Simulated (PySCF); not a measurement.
Gas-phase reaction: 4 Al(CH₃)₃ → 4 AlH(CH₃)₂ + C₄H₆ (cyclic) + H₂

Computed with PySCF and rigid-rotor harmonic-oscillator thermochemistry at 1 bar. † marks an energy on the PBE0/def2-TZVP geometry and frequencies; other levels use their own. MP2 freezes the core. All species are closed-shell singlets. Methyl groups turn as free rotors in Al(CH₃)₃, AlH(CH₃)₂. AlH(CH₃)₂: computed as isolated molecules; such fragments, hydroxides, amides, oligomers or adducts are transient or little studied in the gas. MP2 isn't extrapolated to the basis-set limit; its ΔH°(298 K) is 385.4 kJ in def2-SVP and 420.1 kJ in def2-TZVPP. The harmonic model lacks anharmonicity and excited electronic states, which grow with temperature; levels with a mode under 35 cm⁻¹ are left out.

```
level               ΔE electronic, kJ  ΔH°(298 K), kJ  ΔS°(298 K), J/K  ΔG°(2000 K), kJ
------------------  -----------------  --------------  ---------------  ---------------
M06-2X/def2-TZVP†                 481             437              244              -57
MP2/def2-SVP†                     429             385              244             -108
MP2/def2-TZVPP†                   464             420              244              -74
PBE0/def2-TZVP                    461             417              244              -77
LDA/def2-TZVP†                    488             444              244              -50
ωB97X-V/def2-TZVP†                455             411              244              -83
```
ΔH° is lowest at MP2/def2-SVP† and highest at LDA/def2-TZVP†. No reference value is set beside these.
